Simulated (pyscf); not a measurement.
Single points on ωB97X-D3(BJ)/def2-SVP structures (PySCF, gas phase). Correlated levels are frozen-core, on RHF or UHF. ΔMP2 is the change of the MP2 total energy from the triple- to the quadruple-zeta basis.

Question: Estimate the classical barrier height and the reaction energy of silane (SiH₄) + ethylene (H₂C=CH₂) → H₃C–CH₂–SiH₃ at CCSD(T)/def2-TZVPP + ΔMP2(QZVPP). The step runs on the singlet surface, breaks H–Si and forms C–Si, C–H; take the separated reactants as zero.

Answer: ΔE‡ = 2.24 eV, ΔE = -1.39 eV. Zero-point energy shifts the barrier by +0.09 eV. It is an addition across a multiple bond or ene-type step, with an imaginary mode of 1126i cm⁻¹. At ωB97X-D3(BJ) the barrier from the zero used here is 2.12 eV. H₃C–CH₂–SiH₃ lies 0.56 eV over its isomer H₃C–SiH₂–CH₃, and others may lie lower still (electronic energy, ωB97M-D3(BJ)). This is the saddle that the search found; another between the same sides may lie lower. The CCSD(T) − MP2 part came from the unnamed code, without density fitting, on the same reference.
